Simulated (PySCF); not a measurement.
Potential energy curve for SMILES FC(F)F. The C1–F5 bond (C1 also carries F, F, H; F5 carries nothing else) is pulled apart rigidly from the PBE0/def2-TZVP optimised geometry.

Methods: UHF/6-31G (PySCF); RKS-PBE = restricted PBE/6-31G run with PySCF; UKS-M06-2X = unrestricted M06-2X/6-31G (PySCF).

Magnitude of the dipole moment (D; its direction can reverse along the curve, and a method can change to another solution) and Mulliken charge of the fragment that holds C1:

| R / Å | μ UHF | q UHF | μ RKS-PBE | q RKS-PBE | μ UKS-M06-2X | q UKS-M06-2X |
|---|---|---|---|---|---|---|
| 1.07 | 2.22 | 0.14 | 1.71 | -0.01 | 1.93 | 0.05 |
| 1.14 | 2.15 | 0.23 | 1.59 | 0.08 | 1.84 | 0.14 |
| 1.19 | 2.14 | 0.29 | 1.54 | 0.13 | 1.82 | 0.19 |
| 1.27 | 2.17 | 0.35 | 1.54 | 0.20 | 1.84 | 0.26 |
| 1.30 | 2.20 | 0.37 | 1.56 | 0.22 | 1.86 | 0.27 |
| 1.33 | 2.23 | 0.38 | 1.59 | 0.23 | 1.90 | 0.29 |
| 1.37 | 2.29 | 0.40 | 1.64 | 0.25 | 1.95 | 0.31 |
| 1.41 | 2.35 | 0.41 | 1.70 | 0.26 | 2.01 | 0.32 |
| 1.46 | 2.45 | 0.42 | 1.80 | 0.27 | 2.10 | 0.33 |
| 1.55 | 2.65 | 0.43 | 2.00 | 0.29 | 2.29 | 0.34 |
| 1.66 | 2.94 | 0.43 | 2.28 | 0.29 | 2.55 | 0.35 |
| 1.80 | 2.87 | 0.35 | 2.67 | 0.30 | 2.93 | 0.35 |
| 2.01 | 2.17 | 0.14 | 3.23 | 0.30 | 3.51 | 0.35 |
| 2.17 | 2.07 | 0.07 | 3.62 | 0.31 | 3.54 | 0.32 |
| 2.42 | 2.08 | 0.02 | 4.14 | 0.31 | 2.61 | 0.18 |
| 2.69 | 2.12 | 0.01 | 4.60 | 0.32 | 2.05 | 0.10 |
| 2.94 | 2.14 | 0.00 | — | — | 1.79 | 0.05 |
| 3.26 | 2.16 | 0.00 | — | — | 1.70 | 0.02 |
| 3.59 | 2.15 | 0.00 | — | — | 1.70 | 0.00 |
| 4.02 | 2.15 | 0.00 | — | — | 1.71 | 0.00 |
| 4.67 | 2.15 | 0.00 | — | — | 1.71 | 0.00 |

A dash means that the run gave no value there, or that the column was ended at a point which the program doubted or which failed a test of continuity chosen for this set; such a test can also cut sound points.

The unrestricted determinant behind UHF is spin-contaminated at 1.80 to 4.67 Å (<S²> up to 1.0, against 0.00 for a pure singlet). The restricted form behind RKS-PBE keeps the bonding electrons paired and can't separate into open-shell fragments. The unrestricted determinant behind UKS-M06-2X is spin-contaminated at 2.17 to 4.67 Å (<S²> up to 1.0, against 0.00 for a pure singlet).
